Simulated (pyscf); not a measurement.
This saddle point was located with ωB97X-D3(BJ)/def2-SVP in PySCF.

```xyz
9

O     -1.5377     0.1704     1.8638
Cr    -0.8745    -0.4376     0.6077
O     -0.2695    -1.8432     0.8179
O     -1.6467    -0.1903    -0.7990
C     -0.1274     1.1542    -1.0950
H      0.3836     0.4584     0.4167
H     -0.7149     1.0529    -2.0076
H     -0.3342     2.0709    -0.5364
H      0.9311     0.9294    -1.2562
```
Charge 0, spin multiplicity 1.

Surface: singlet, charge 0. Lowest wavenumbers (cm⁻¹): 977i, 55, 134, 249, 345.

### Question
What reaction is this the transition state of?

### Answer
O=Cr(=O)=O + CH₄ ⇌ H₃C–O–CrH(=O)=O, an addition across a multiple bond or ene-type step read from left to right: C–H broken and Cr–H, C–O formed. At ωB97M-D3(BJ)/def2-TZVP it lies +1.56 eV from the left side and +2.65 eV from the right (each side as separated species at their lowest minima found). On the reactant side the descent ends in an adduct with a C–Cr contact, 0.84 eV under the separated species and 2.42 eV under the saddle at ωB97X-D3(BJ)/def2-TZVP. H₃C–O–CrH(=O)=O lies 0.79 eV over its isomer H₃C–Cr(=O)(=O)–OH (electronic energy, ωB97M-D3(BJ)/def2-TZVP). This is the saddle that the search found; another between the same sides may lie lower.
